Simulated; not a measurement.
# SiCGe, singlet: the ladder up to RCCSDTQ

Geometry: a PBE0/def2-TZVP stationary point for this spin, not checked as a minimum.

```
atom   x (Å)    y (Å)    z (Å)
   C  0.0000  -0.7333   0.6638
  Si  0.0000   0.1587   2.1009
  Ge  0.0000   0.0599  -0.9221
```

Basis cc-pVDZ. Correlated methods freeze the noble-gas cores and the filled d shells of p-block atoms, which leaves 12 electrons in 39 orbitals. R marks a restricted (for open shells ROHF) determinant. No spin–orbit coupling is included, and no scalar relativity.

Full CI isn't at hand for all of this; RCCSDTQ serves as the reference, and is uncertain by about the last step of the cluster series.

* UHF ⟨S²⟩: 0.000
* T1 diagnostic (RCCSD): 0.0215
* largest doubles amplitude (RCCSD): 0.075

| level | E − E(RCCSDTQ) (kcal/mol) | share of correlation (%) | wall time |
| --- | --- | --- | --- |
| RHF | 202.03 | 0.00 | – |
| RMP2 | 25.63 | 87.31 | – |
| RCCSD | 14.11 | 93.02 | – |
| RCCSD(T) | 1.67 | 99.17 | 2.6 s |
| BCCD(T) | 1.52 | 99.25 | 1.5 s |
| RCCSDT | 1.30 | 99.36 | – |
| RCCSDT(Q) | -0.14 | 100.07 | 9 s |

The correlation energy at RCCSDTQ, counted from RHF, is -8.761 eV. That run took 45 s on 2 threads of AMD EPYC 7R13 with a shared H100 80 GB, shared host.

Times hold each run's SCF and search for its determinant on a shared host, so for small cases they say little of a method's own cost; they ran on 1 thread of AMD EPYC 7R13.

Atomization energy (electronic, same basis, no zero-point term; atoms at the same level, unrestricted beside the R rows where the molecule is a closed shell, but restricted open-shell past Ca, as are all atoms' steps beyond CCSDT(Q)) at RCCSDTQ: 877.0 kJ/mol. Errors of other levels:

```json
{"level": "RHF", "error (kJ/mol)": "-320.2"}
{"level": "RMP2", "error (kJ/mol)": "50.7"}
{"level": "RCCSD", "error (kJ/mol)": "-49.1"}
{"level": "RCCSD(T)", "error (kJ/mol)": "-4.2"}
{"level": "BCCD(T)", "error (kJ/mol)": "-3.4"}
{"level": "RCCSDT", "error (kJ/mol)": "-5.2"}
{"level": "RCCSDT(Q)", "error (kJ/mol)": "0.6"}
```

This basis is far from its limit, so the value isn't to be set against a measured one.
